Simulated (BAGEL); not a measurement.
# SClO2F (sulfuryl chloride fluoride) at HF/STO-3G (density fitting with qzvpp-jkfit)

Aim: the vertical singlet–triplet gap of SClO2F (sulfuryl chloride fluoride) at HF/STO-3G (density fitting with qzvpp-jkfit), from 2 runs. 

The results are computed with BAGEL 1.2.2.

2 further runs of the same task are left out: 1 that didn't finish, 1 set aside as unsound or not needed.

**1. The structure to begin with**

The species is SClO2F (5 atoms), meant as a singlet with charge 0. As SMILES, `O=S(=O)(F)Cl`. The coordinates come from a GFN2-xTB relaxation.

Bond lengths: O1–S2 1.409 Å, S2–O3 1.410 Å, S2–F4 1.624 Å, S2–Cl5 2.019 Å. Angles: O1–S2–O3 122.9°, O1–S2–F4 106.9°, O1–S2–Cl5 109.9°, O3–S2–F4 106.9°, O3–S2–Cl5 109.8°, F4–S2–Cl5 97.1°.

**2. The energy at HF/STO-3G (density fitting with qzvpp-jkfit)**

input.json

```json
{ "bagel" : [

{
  "title" : "molecule",
  "basis" : "sto-3g",
  "df_basis" : "qzvpp-jkfit",
  "angstrom" : "true",
  "geometry" : [
    { "atom" : "O", "xyz" : [      -0.106320,      -0.174430,       1.511240 ] },
    { "atom" : "S", "xyz" : [       0.117000,      -0.138330,       0.120060 ] },
    { "atom" : "O", "xyz" : [       1.169750,      -0.836360,      -0.505500 ] },
    { "atom" : "F", "xyz" : [      -1.260200,      -0.622100,      -0.592560 ] },
    { "atom" : "Cl", "xyz" : [       0.079760,       1.771230,      -0.533250 ] }
  ]
},

{
  "title" : "hf"
},

{
  "title" : "print",
  "file" : "orbitals.molden",
  "orbitals" : "true"
}

]}
```

Started as:

```
$ BAGEL_NUM_THREADS=1 BAGEL input.json > input.out
```

The program printed:

```text
* using 1 threads per process

  ===============================================================
  ===============================================================

  *** Geometry ***

  { "atom" : "O", "xyz" : [     -0.200916,     -0.329625,      2.855830 ] },
  { "atom" : "S", "xyz" : [      0.221098,     -0.261406,      0.226881 ] },
  { "atom" : "O", "xyz" : [      2.210507,     -1.580491,     -0.955257 ] },
  { "atom" : "F", "xyz" : [     -2.381433,     -1.175599,     -1.119776 ] },
  { "atom" : "Cl", "xyz" : [      0.150725,      3.347140,     -1.007696 ] },

  Number of auxiliary basis functions:      487

  Since a DF basis is specified, we compute 2- and 3-index integrals:
    o Being stored without compression. Storage requirement is 0.004 GB

  Number of basis functions:       33
  Number of electrons      :       58

    * METHOD: MOLECULE                             0.17

  *** RHF ***

  === Nuclear Repulsion ===
   339.6406195015

      * DIIS with orbital gradients will be used.

  === RHF iteration (sto-3g) ===
      0      -1092.70925745          0.02929788           0.03
      1      -1092.99990803          0.01138665           0.02
      2      -1093.04528319          0.00199530           0.02
      3      -1093.04745565          0.00063667           0.02
      4      -1093.04792985          0.00012869           0.02
      5      -1093.04794706          0.00002496           0.02
      6      -1093.04794771          0.00000612           0.02
      7      -1093.04794776          0.00000248           0.02
      8      -1093.04794777          0.00000122           0.03
      9      -1093.04794777          0.00000038           0.02
     10      -1093.04794777          0.00000009           0.03
     11      -1093.04794777          0.00000003           0.02
     12      -1093.04794777          0.00000001           0.02
     13      -1093.04794777          0.00000000           0.02
    * SCF iteration converged.

    * Permanent dipole moment:
           (    0.310188,     0.335988,     0.083422) a.u.

    * METHOD: HF                                   0.44

    * METHOD: PRINT                                0.00

  ===============================================================
```

Run time: 0.72 s. Hardware: 1 thread of Arm Neoverse V1, shared host.

**3. The triplet at the same level**

input.json

```json
{ "bagel" : [

{
  "title" : "molecule",
  "basis" : "sto-3g",
  "df_basis" : "qzvpp-jkfit",
  "angstrom" : "true",
  "geometry" : [
    { "atom" : "O", "xyz" : [   -0.106320,   -0.174430,    1.511240 ] },
    { "atom" : "S", "xyz" : [    0.117000,   -0.138330,    0.120060 ] },
    { "atom" : "O", "xyz" : [    1.169750,   -0.836360,   -0.505500 ] },
    { "atom" : "F", "xyz" : [   -1.260200,   -0.622100,   -0.592560 ] },
    { "atom" : "Cl", "xyz" : [    0.079760,    1.771230,   -0.533250 ] }
  ]
},
{ "title" : "uhf", "charge" : 0, "nopen" : 2 },
{ "title" : "print", "file" : "orbitals.molden", "orbitals" : "true" }

]}
```

Started as:

```
$ BAGEL_NUM_THREADS=1 BAGEL input.json > input.out
```

The program printed:

```text
* using 1 threads per process

  ===============================================================
  ===============================================================

  *** Geometry ***

  { "atom" : "O", "xyz" : [     -0.200916,     -0.329625,      2.855830 ] },
  { "atom" : "S", "xyz" : [      0.221098,     -0.261406,      0.226881 ] },
  { "atom" : "O", "xyz" : [      2.210507,     -1.580491,     -0.955257 ] },
  { "atom" : "F", "xyz" : [     -2.381433,     -1.175599,     -1.119776 ] },
  { "atom" : "Cl", "xyz" : [      0.150725,      3.347140,     -1.007696 ] },

  Number of auxiliary basis functions:      487

  Since a DF basis is specified, we compute 2- and 3-index integrals:
    o Being stored without compression. Storage requirement is 0.004 GB

  Number of basis functions:       33
  Number of electrons      :       58

    * METHOD: MOLECULE                             0.17

  *** Open-shell HF ***

  === Nuclear Repulsion ===
   339.6406195015

      * DIIS with orbital gradients will be used.

  === UHF iteration (sto-3g) ===
      0      -1092.66051966          0.03841653           0.05
      1      -1092.87160664          0.00919648           0.05
      2      -1092.89241460          0.00357163           0.05
      3      -1092.89932868          0.00228106           0.05
      4      -1092.90411780          0.00091775           0.05
      5      -1092.90479997          0.00040598           0.05
      6      -1092.90496646          0.00019661           0.06
      7      -1092.90503680          0.00010615           0.05
      8      -1092.90507767          0.00009188           0.05
      9      -1092.90509384          0.00008913           0.05
     10      -1092.90509934          0.00008986           0.05
     11      -1092.90507062          0.00008580           0.05
     12      -1092.90505931          0.00008320           0.05
     13      -1092.90507887          0.00008170           0.05
     14      -1092.90510040          0.00007948           0.05
     15      -1092.90513872          0.00007606           0.05
     16      -1092.90516253          0.00007327           0.05
     17      -1092.90518816          0.00006963           0.05
     18      -1092.90520717          0.00006702           0.05
     19      -1092.90522507          0.00006289           0.05
     20      -1092.90524957          0.00005720           0.05
     21      -1092.90526992          0.00005258           0.05
     22      -1092.90527588          0.00004504           0.05
     23      -1092.90529893          0.00002965           0.05
     24      -1092.90530218          0.00002439           0.05
     25      -1092.90530227          0.00001836           0.05
     26      -1092.90530243          0.00001855           0.05
     27      -1092.90530220          0.00001636           0.05
     28      -1092.90530180          0.00001446           0.05
     29      -1092.90530073          0.00001034           0.05
     30      -1092.90530058          0.00000858           0.05
     31      -1092.90530037          0.00000731           0.05
     32      -1092.90530049          0.00000525           0.05
     33      -1092.90530061          0.00000418           0.05
     34      -1092.90530112          0.00000317           0.05
     35      -1092.90530145          0.00000276           0.06
     36      -1092.90530180          0.00000223           0.05
     37      -1092.90530215          0.00000128           0.05
     38      -1092.90530223          0.00000099           0.05
     39      -1092.90530224          0.00000091           0.05
     40      -1092.90530224          0.00000092           0.05
     41      -1092.90530224          0.00000091           0.05
     42      -1092.90530224          0.00000094           0.05
     43      -1092.90530224          0.00000092           0.05
     44      -1092.90530224          0.00000092           0.05
     45      -1092.90530224          0.00000086           0.06
     46      -1092.90530224          0.00000072           0.05
     47      -1092.90530224          0.00000050           0.05
     48      -1092.90530225          0.00000037           0.05
     49      -1092.90530225          0.00000030           0.05
     50      -1092.90530225          0.00000021           0.05
     51      -1092.90530225          0.00000016           0.05
     52      -1092.90530225          0.00000013           0.05
     53      -1092.90530225          0.00000010           0.05
     54      -1092.90530225          0.00000007           0.05
     55      -1092.90530225          0.00000005           0.05
     56      -1092.90530225          0.00000004           0.06
     57      -1092.90530225          0.00000004           0.06
     58      -1092.90530225          0.00000004           0.05
     59      -1092.90530225          0.00000003           0.06
     60      -1092.90530225          0.00000003           0.05
     61      -1092.90530225          0.00000002           0.05
     62      -1092.90530225          0.00000002           0.05
     63      -1092.90530225          0.00000001           0.05
     64      -1092.90530225          0.00000001           0.05
     65      -1092.90530225          0.00000001           0.05
    * SCF iteration converged.

    * S^2 (UHF) is 2.1005

    * Permanent dipole moment:
           (    0.165026,     1.201901,    -0.292486) a.u.

    * METHOD: UHF                                  3.59

    * METHOD: PRINT                                0.00

  ===============================================================
```

Wall time 3.9 s (1 thread of Arm Neoverse V1, shared host).

**4. Results**

At HF/STO-3G (density fitting with qzvpp-jkfit):

| quantity | value |
| --- | --- |
| singlet: total energy | -1093.04795 Eh |
| singlet: dipole moment | 1.18 D |
| singlet: HOMO energy | -10.30 eV |
| singlet: LUMO energy | 4.45 eV |
| singlet: HOMO–LUMO gap | 14.74 eV |
| triplet: total energy | -1092.90530 Eh |
| triplet: dipole moment | 3.17 D |
| triplet: ⟨S²⟩ | 2.100 |
| vertical energy of the triplet above the singlet | 3.882 eV |

What this shows: At this shape the triplet lies 3.88 eV (90 kcal/mol) above the singlet. In a minimal basis such a difference can be off by several eV, whatever the method. ⟨S²⟩ (triplet) is 2.10 where a pure triplet has 2.00: the reference is spin-contaminated.
